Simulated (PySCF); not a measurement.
A GIAO shielding run with PySCF 2.14 (density fitting, non-relativistic, gas phase) on SMILES F[C@@H]1C[C@@H]2C[C@@H]21, C5H7F:

```
$ OMP_NUM_THREADS=1 python probes_run.py task.json out

{"job": {"kind": "nmr", "xc": "HF", "basis": "pcSseg-1", "pop": false}, "charge": 0, "multiplicity": 1}
F      0.816410     1.730834    -0.992708
C      0.690646     0.749871    -0.042961
C      0.733267    -0.705235    -0.558245
C     -0.632674    -0.925852     0.082855
C     -1.616791     0.011829    -0.529176
C     -0.693558     0.535292     0.524538
H      1.439664     0.939927     0.742636
H      1.553133    -1.292284    -0.121995
H      0.762349    -0.805573    -1.654979
H     -0.934535    -1.808467     0.650560
H     -1.497327     0.332915    -1.570105
H     -2.654572    -0.107973    -0.208427
H     -1.063019     0.962570     1.459891
```

Hardware: 1 thread of an Arm Neoverse V1, shared host. The job also computes ring-centre shieldings.

Problem. How large is the calculation?

Solution. 46 electrons, 137 basis functions and 706 auxiliary functions.

Problem. How long does it take, and how much memory does it need?

Solution. 4.6 s of wall time, with 10 SCF cycles and 7 response iterations; peak memory 0.71 GiB. Times on a shared host scatter by some tens of per cent.

Problem. And these other runs on the same molecule and hardware: GIAO shielding at B3LYP/pcSseg-1; GIAO shielding at B97-D/pcSseg-1; GIAO shielding at BLYP/pcSseg-1; GIAO shielding at BP86/pcSseg-1; GIAO shielding at KT2/pcSseg-1; GIAO shielding at KT3/pcSseg-1?

Solution. B3LYP/pcSseg-1: 137 functions, 9.5 s; B97-D/pcSseg-1: 137 functions, 16 s; BLYP/pcSseg-1: 137 functions, 15 s; BP86/pcSseg-1: 137 functions, 15 s; KT2/pcSseg-1: 137 functions, 16 s; KT3/pcSseg-1: 137 functions, 16 s.
